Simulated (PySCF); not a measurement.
Gas-phase reaction: AlO + 2 C4H8 (cis-2-butene) → Al(CH3)2OH + 3 C2H3 (vinyl)

Method: PySCF energies plus ideal-gas RRHO corrections (1 bar). † marks an energy on the PBE0/def2-TZVP geometry and frequencies; other levels use their own. 6-31G* has spherical d functions here. Open shells (unrestricted): AlO (multiplicity 2), C2H3 (vinyl) (multiplicity 2); the rest are closed-shell singlets. B3LYP is the form with VWN-RPA correlation. Al(CH3)2OH: computed as isolated molecules; such fragments, hydroxides, amides, oligomers or adducts are transient or little studied in the gas.

PBE0/def2-SVP† gives ΔH°(298 K) = 479 kJ.

Q: What do B3LYP/6-31G*, B3LYP/def2-TZVP†, PBE/def2-TZVP† give?

A: B3LYP/6-31G*: 496 kJ; B3LYP/def2-TZVP†: 428 kJ; PBE/def2-TZVP†: 477 kJ. For scale, ΔH°(298 K) is 479 kJ at this level, 454 kJ at ωB97M-V/def2-TZVP†, and runs from 419 to 582 kJ over the 13 levels computed.
